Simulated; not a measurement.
Input for the program: R-BLYP/def2-TZVPPD on NH3 (SMILES N) with ghost functions. Files ending in .json are basis or fitting sets from the Basis Set Exchange.

Input:
```yaml
crystal:
  periodic: [false, false, false]
  atoms:
    - {symbol: N, position_ang: [-0.09383993, -0.07481457, 0.31169613]}
    - {symbol: H, position_ang: [-0.30930572, 0.89874724, 0.49350779]}
    - {symbol: H, position_ang: [0.52874894, -0.11157917, -0.48725244]}
    - {symbol: H, position_ang: [-0.96141658, -0.52830540, 0.04871559]}
basis:
  gaussian:
    orbitals: def2-TZVPPD.json
    ghost_atoms:
      - {symbol: Si, position_ang: [0.43223857, -1.03704059, 3.20463340]}
      - {symbol: Cl, position_ang: [-1.32242813, 0.06465540, 3.36585749]}
      - {symbol: H, position_ang: [0.71455941, -1.51188055, 4.57914716]}
      - {symbol: H, position_ang: [1.53625463, -0.17109418, 2.76186389]}
      - {symbol: H, position_ang: [0.22061766, -2.20172755, 2.33079907]}
hamiltonian:
  xc: {name: BLYP}
scf: {lower_state_search: off}
```

Output:

```
Functional definition: BLYP
[...]
these checks for a lower state are left out or cut short: stability, starts, cluster_reference, orbital_swaps, neighbouring_geometries, increment
integrals: 0.16 GiB planned
1137 factors; their error is unknown
mean field: 1.06 GiB planned
mean field evaluation 1: about -1530.1567 eV, gradient 7.0e1 eV
mean field evaluation 2: about -1495.4165 eV, gradient 1.2e2 eV
mean field evaluation 4: about -1539.1692 eV, gradient 2.2e0 eV
mean field evaluation 8: about -1539.1721 eV, gradient 3.1e-2 eV
mean field -1539.17213005 eV, -56.5635324910 hartree, gradient 4.9e-6 eV, S^2 0.000000; 0 other end points of the search recorded, 0 dependent functions left out
reference -1539.17241782 eV, -56.5635430662 hartree; 5, 5 occupied and 233, 233 virtual orbitals, 1137 factors
Total energy: -1539.17241782 eV, -56.5635430662 hartree
Checks for a lower state left out: stability, starts, cluster_reference, orbital_swaps, neighbouring_geometries, increment
```

The run converged.

Cost: very roughly 2.9 core-seconds.
